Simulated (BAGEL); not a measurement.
# RI-MP2/6-31G(d) (density fitting with cc-pvqz-jkfit, spherical functions) run of C2H4N2O2 (oxamide)

Aim: the energy change on altering one bond length of C2H4N2O2 (oxamide) at RI-MP2/6-31G* (density fitting with cc-pvqz-jkfit, spherical functions), from 2 runs. 

The results are computed with BAGEL 1.2.2.

1 further run of the same task is left out (set aside as unsound or not needed).

**1. The molecule**

C2H4N2O2 has 10 atoms, charge 0, and is taken as a singlet. SMILES: `NC(=O)C(N)=O`. The coordinates come from a PBE0-D4/def2-TZVP relaxation. This is one conformer, not always the lowest.

Bond lengths: N1–C2 1.336 Å, C2–O3 1.215 Å, C2–C4 1.541 Å, C4–N5 1.336 Å, C4–O6 1.215 Å, N1–H7 1.004 Å, N1–H8 1.007 Å, N5–H9 1.004 Å, N5–H10 1.007 Å. Some angles: N1–C2–O3 126.7°, N1–C2–C4 111.6°, O3–C2–C4 121.7°, C2–C4–N5 111.6°, C2–C4–O6 121.7°, N5–C4–O6 126.7°, C2–N1–H7 120.3°, C2–N1–H8 118.0°, C4–N5–H9 120.3°, C4–N5–H10 118.0°.

**2. The energy at RI-MP2/6-31G(d) (density fitting with cc-pvqz-jkfit, spherical functions)**

File calc.json:

```json
{ "bagel" : [

{
  "title" : "molecule",
  "basis" : "6-31gs.json",
  "df_basis" : "cc-pvqz-jkfit",
  "angstrom" : "true",
  "geometry" : [
    { "atom" : "N", "xyz" : [   -0.153070,   -1.753170,   -0.204930 ] },
    { "atom" : "C", "xyz" : [    0.489860,   -0.586440,   -0.099470 ] },
    { "atom" : "O", "xyz" : [    1.691220,   -0.413040,   -0.146960 ] },
    { "atom" : "C", "xyz" : [   -0.489870,    0.586440,    0.099420 ] },
    { "atom" : "N", "xyz" : [    0.153080,    1.753140,    0.205140 ] },
    { "atom" : "O", "xyz" : [   -1.691240,    0.413070,    0.146690 ] },
    { "atom" : "H", "xyz" : [    0.360830,   -2.605300,   -0.338200 ] },
    { "atom" : "H", "xyz" : [   -1.158670,   -1.745250,   -0.146670 ] },
    { "atom" : "H", "xyz" : [   -0.360840,    2.605290,    0.338200 ] },
    { "atom" : "H", "xyz" : [    1.158680,    1.745240,    0.146770 ] }
  ]
},
{ "title" : "hf" },
{ "title" : "mp2", "ncore" : 6 }

]}
```

The basis set 6-31G* is read from a file made from the Basis Set Exchange's data (not shown).

Run with:

```bash
$ BAGEL_NUM_THREADS=1 BAGEL calc.json > calc.out
```

What it wrote:

```text
* using 1 threads per process

  ===============================================================
  ===============================================================

  *** Geometry ***

  { "atom" : "N", "xyz" : [     -0.289260,     -3.313011,     -0.387262 ] },
  { "atom" : "C", "xyz" : [      0.925701,     -1.108211,     -0.187971 ] },
  { "atom" : "O", "xyz" : [      3.195943,     -0.780532,     -0.277714 ] },
  { "atom" : "C", "xyz" : [     -0.925720,      1.108211,      0.187877 ] },
  { "atom" : "N", "xyz" : [      0.289279,      3.312954,      0.387658 ] },
  { "atom" : "O", "xyz" : [     -3.195980,      0.780589,      0.277204 ] },
  { "atom" : "H", "xyz" : [      0.681870,     -4.923303,     -0.639105 ] },
  { "atom" : "H", "xyz" : [     -2.189569,     -3.298045,     -0.277166 ] },
  { "atom" : "H", "xyz" : [     -0.681889,      4.923285,      0.639105 ] },
  { "atom" : "H", "xyz" : [      2.189588,      3.298026,      0.277355 ] },

  Number of auxiliary basis functions:      840

  Since a DF basis is specified, we compute 2- and 3-index integrals:
    o Being stored without compression. Storage requirement is 0.057 GB

  Number of basis functions:       92
  Number of electrons      :       46

    * METHOD: MOLECULE                             0.89

  *** RHF ***

  === Nuclear Repulsion ===
   234.5709843434

      * DIIS with orbital gradients will be used.

  === RHF iteration (6-31gs.json) ===
      0       -336.34526772          0.02419287           0.17
      1       -336.56545591          0.01767140           0.16
      2       -336.71775188          0.00229908           0.16
      3       -336.72117131          0.00099634           0.16
      4       -336.72190154          0.00021639           0.16
      5       -336.72199242          0.00013697           0.16
      6       -336.72202205          0.00005685           0.17
      7       -336.72203047          0.00001201           0.17
      8       -336.72203056          0.00000624           0.20
      9       -336.72203058          0.00000165           0.17
     10       -336.72203058          0.00000051           0.17
     11       -336.72203058          0.00000016           0.17
     12       -336.72203058          0.00000005           0.18
     13       -336.72203058          0.00000001           0.17
     14       -336.72203058          0.00000000           0.16
    * SCF iteration converged.

    * Permanent dipole moment:
           (    0.000010,     0.000006,     0.000027) a.u.

    * METHOD: HF                                   2.87

  *** RHF ***

  === Nuclear Repulsion ===
   234.5709843434

      * DIIS with orbital gradients will be used.

  === RHF iteration (6-31gs.json) ===
      0       -336.72203058          0.00000000           0.17
    * SCF iteration converged.

    * Permanent dipole moment:
           (    0.000010,     0.000006,     0.000027) a.u.

  === DF-MP2 calculation ===

    * freezing 6 orbitals
    * 3-index integral transformation done
    * assembly done

      MP2 correlation energy:   -0.9136646285      0.14

      MP2 total energy:       -337.6356952081

    * METHOD: MP2                                  0.51

  ===============================================================
```

Run time: 4.5 s. Hardware: 1 thread of Arm Neoverse V1, shared host; peak memory 0.2 GiB.

**3. The distorted shape**

File calc.json:

```json
{ "bagel" : [

{
  "title" : "molecule",
  "basis" : "6-31gs.json",
  "df_basis" : "cc-pvqz-jkfit",
  "angstrom" : true,
  "geometry" : [
    { "atom" : "N", "xyz" : [   -0.513518,   -1.805196,   -0.190681 ] },
    { "atom" : "C", "xyz" : [    0.129412,   -0.638466,   -0.085221 ] },
    { "atom" : "O", "xyz" : [    1.691220,   -0.413040,   -0.146960 ] },
    { "atom" : "C", "xyz" : [   -0.850318,    0.534414,    0.113669 ] },
    { "atom" : "N", "xyz" : [   -0.207368,    1.701114,    0.219389 ] },
    { "atom" : "O", "xyz" : [   -2.051688,    0.361044,    0.160939 ] },
    { "atom" : "H", "xyz" : [    0.000382,   -2.657326,   -0.323951 ] },
    { "atom" : "H", "xyz" : [   -1.519118,   -1.797276,   -0.132421 ] },
    { "atom" : "H", "xyz" : [   -0.721288,    2.553264,    0.352449 ] },
    { "atom" : "H", "xyz" : [    0.798232,    1.693214,    0.161019 ] }
  ]
},
{ "title" : "hf" },
{ "title" : "mp2", "ncore" : 6 }

]}
```

The basis set 6-31G* is read from a file made from the Basis Set Exchange's data (not shown).

Run with:

```bash
$ BAGEL_NUM_THREADS=1 BAGEL calc.json > calc.out
```

What it wrote:

```text
* using 1 threads per process

  ===============================================================
  ===============================================================

  *** Geometry ***

  { "atom" : "N", "xyz" : [     -0.970408,     -3.411326,     -0.360335 ] },
  { "atom" : "C", "xyz" : [      0.244553,     -1.206526,     -0.161044 ] },
  { "atom" : "O", "xyz" : [      3.195943,     -0.780532,     -0.277714 ] },
  { "atom" : "C", "xyz" : [     -1.606868,      1.009896,      0.214803 ] },
  { "atom" : "N", "xyz" : [     -0.391869,      3.214640,      0.414585 ] },
  { "atom" : "O", "xyz" : [     -3.877128,      0.682274,      0.304131 ] },
  { "atom" : "H", "xyz" : [      0.000722,     -5.021618,     -0.612179 ] },
  { "atom" : "H", "xyz" : [     -2.870717,     -3.396359,     -0.250239 ] },
  { "atom" : "H", "xyz" : [     -1.363037,      4.824970,      0.666032 ] },
  { "atom" : "H", "xyz" : [      1.508440,      3.199711,      0.304282 ] },

  Number of auxiliary basis functions:      840

  Since a DF basis is specified, we compute 2- and 3-index integrals:
    o Being stored without compression. Storage requirement is 0.057 GB

  Number of basis functions:       92
  Number of electrons      :       46

    * METHOD: MOLECULE                             0.89

  *** RHF ***

  === Nuclear Repulsion ===
   224.9461965262

      * DIIS with orbital gradients will be used.

  === RHF iteration (6-31gs.json) ===
      0       -336.11821143          0.02738250           0.17
      1       -336.15363667          0.02866385           0.16
      2       -336.59400005          0.00437056           0.16
      3       -336.60533434          0.00162158           0.17
      4       -336.60790647          0.00065398           0.16
      5       -336.60837883          0.00031912           0.16
      6       -336.60863230          0.00019693           0.17
      7       -336.60874200          0.00007106           0.17
      8       -336.60875327          0.00002839           0.16
      9       -336.60875538          0.00001538           0.16
     10       -336.60875571          0.00001111           0.16
     11       -336.60875592          0.00000324           0.17
     12       -336.60875594          0.00000147           0.16
     13       -336.60875594          0.00000092           0.16
     14       -336.60875594          0.00000038           0.16
     15       -336.60875594          0.00000018           0.16
     16       -336.60875594          0.00000011           0.16
     17       -336.60875594          0.00000005           0.16
     18       -336.60875594          0.00000002           0.16
     19       -336.60875594          0.00000001           0.17
    * SCF iteration converged.

    * Permanent dipole moment:
           (    0.792256,     0.221027,    -0.018301) a.u.

    * METHOD: HF                                   3.61

  *** RHF ***

  === Nuclear Repulsion ===
   224.9461965262

      * DIIS with orbital gradients will be used.

  === RHF iteration (6-31gs.json) ===
      0       -336.60875594          0.00000001           0.16
    * SCF iteration converged.

    * Permanent dipole moment:
           (    0.792257,     0.221027,    -0.018301) a.u.

  === DF-MP2 calculation ===

    * freezing 6 orbitals
    * 3-index integral transformation done
    * assembly done

      MP2 correlation energy:   -0.9372317344      0.14

      MP2 total energy:       -337.5459876758

    * METHOD: MP2                                  0.49

  ===============================================================
```

Run time: 5.4 s. Hardware: 1 thread of Arm Neoverse V1, shared host; peak memory 0.2 GiB.

**4. Results**

Level: RI-MP2/6-31G* (density fitting with cc-pvqz-jkfit, spherical functions), 6 core orbitals frozen.

| quantity | value |
| --- | --- |
| first shape: total energy | -337.63570 Eh |
| first shape: correlation energy (6 core orbitals frozen) | -913.7 mEh |
| distorted shape: total energy | -337.54599 Eh |
| distorted shape: correlation energy (6 core orbitals frozen) | -937.2 mEh |
| energy change with the C2–O3 bond stretched from 1.215 to 1.579 Å | 2.441 eV |

What this shows: With the C2–O3 bond stretched from 1.215 to 1.579 Å the energy rises by 2.44 eV (236 kJ/mol). The first shape isn't relaxed at this level, so the change isn't measured from a minimum.
